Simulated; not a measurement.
Hematite (α-Fe2O3), treated with PBEsol (plane waves, PAW).

Run with plane-wave cutoff 930 eV, 8×8×8 k mesh, spin-polarised with opposed moments, scalar-relativistic PAW data made under PBE.

Cell (relaxed at this level):

Space group R-3c, hexagonal axes (No. 167); a = b = 4.919 Å, c = 13.646 Å, α = β = 90.00°, γ = 120.00°

```json
[
 {"atom": "Fe", "site": "12c", "symmetry": "3.", "x": "0.0000", "y": "0.0000", "z": "0.1451"},
 {"atom": "O", "site": "18e", "symmetry": ".2", "x": "0.3095", "y": "0.3095", "z": "0.2500"}
]
```
(The calculation used a cell of 10 atoms; values per cell refer to that cell.)

Problem. Give the computed elastic constant C44, elastic constant C12, elastic constant C11, Voigt–Reuss–Hill bulk modulus, Poisson ratio, elastic constant C13, elastic constant C33 and elastic constant C66.

Solution. 
- elastic constant C44: 71.2 GPa
- elastic constant C12: 129 GPa
- elastic constant C11: 285 GPa
- Voigt–Reuss–Hill bulk modulus: 175 GPa
- Poisson ratio: 0.311
- elastic constant C13: 117 GPa
- elastic constant C33: 276 GPa
- elastic constant C66: 77.8 GPa

Elastic constants are with the ions relaxed.

Computed values are for the static lattice.

Cost on a shared machine: roughly 6 core-hours.
